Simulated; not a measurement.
# AlH3SSi: the cost of one run

All numbers are computed with the Python package of the program. Level of theory: r2SCAN/def2-SVP.

### 1 The system

Bond lengths: Al1–Si2 2.316 Å, Al1–S3 2.333 Å, Si2–S3 2.154 Å, Al1–H4 1.561 Å, Si2–H5 1.486 Å, Si2–H6 1.469 Å. Angles: Al1–Si2–S3 62.8°, Al1–Si2–H5 115.7°, Al1–Si2–H6 116.4°, S3–Si2–H5 112.6°, S3–Si2–H6 112.7°, H5–Si2–H6 121.9°, Si2–Al1–S3 55.2°, Si2–Al1–H4 134.7°, S3–Al1–H4 145.6°, Al1–S3–Si2 62.0°.

The script holds or builds the structure itself.

### 2 Script

Input file alh3ssi_pa.py:

```python
"""Proton affinity of AlH3SSi at one site."""

import dft
import numpy as np

GEOMETRY = """
Al   -1.21180   -0.66580   -0.33470
Si    0.77250    0.26660    0.41200
S    -0.84880    1.61680   -0.01970
H    -1.58230   -1.78070   -1.36190
H     1.86450    0.34720   -0.59230
H     1.04810    0.15180    1.85050
"""

geometry = dft.Crystal.molecule()
for line in GEOMETRY.strip().splitlines():
    symbol, *xyz = line.split()
    geometry = geometry.atom(symbol, [float(v) for v in xyz])

setup = geometry.calculation()
setup = setup.basis(gaussian="def2-SVP")
setup = setup.functional("r2scan")
symbols = [site.symbol for site in geometry.cartesian_sites]
start = np.array([site.position_ang for site in geometry.cartesian_sites], dtype=float)
data = setup.relax(force_tolerance=0.01).run(threads=1, backend="cpu").report
end = np.array(data["positions_ang"])

# start the new hydrogen opposite the existing bonds
away = sum((end[2] - end[j]) / np.linalg.norm(end[2] - end[j]) for j in [0, 1]) + np.array([0.15, 0.1, -0.2])
proton = end[2] + 1.4 * away / np.linalg.norm(away)
acid = dft.Crystal.molecule()
for symbol, place in zip(symbols, end):
    acid = acid.atom(symbol, place.tolist())
acid = acid.atom("H", proton.tolist())
protonated = (
    acid.calculation()
    .basis(gaussian="def2-SVP")
    .functional("r2scan")
    .charge(1)
    .relax(force_tolerance=0.01, max_steps=80)
)
after = protonated.run(threads=1, backend="cpu").report
xyz = np.array(after["positions_ang"])
reach = np.linalg.norm(xyz[:-1] - xyz[-1], axis=1)
print(f"base {data['free_energy_ev']:.5f} eV, protonated {after['free_energy_ev']:.5f} eV")
print(f"the proton ends {reach.min():.3f} A from {symbols[reach.argmin()]}{reach.argmin()}")
print(f"electronic proton affinity {23.060548 * (data['free_energy_ev'] - after['free_energy_ev']):.1f} kcal/mol")
```

### 3 What the engine is handed

The engine receives this input (first run):

```yaml
crystal:
  periodic: [false, false, false]
  atoms:
    - { symbol: Al, position_ang: [-1.2118, -0.6658, -0.3347] }
    - { symbol: Si, position_ang: [0.7725, 0.2666, 0.412] }
    - { symbol: S, position_ang: [-0.8488, 1.6168, -0.0197] }
    - { symbol: H, position_ang: [-1.5823, -1.7807, -1.3619] }
    - { symbol: H, position_ang: [1.8645, 0.3472, -0.5923] }
    - { symbol: H, position_ang: [1.0481, 0.1518, 1.8505] }
basis:
  gaussian:
    orbitals: def2-SVP
hamiltonian:
  xc: r2scan
relax:
  f_tol: 0.01
```

### 4 Running it

Started as:

```bash
$ python alh3ssi_pa.py
```

**Question.** How long does this script take on 1 thread of Arm Neoverse V1, shared host, and how much memory does it need?

About 1.7 min, with a peak of 0.22 GiB.
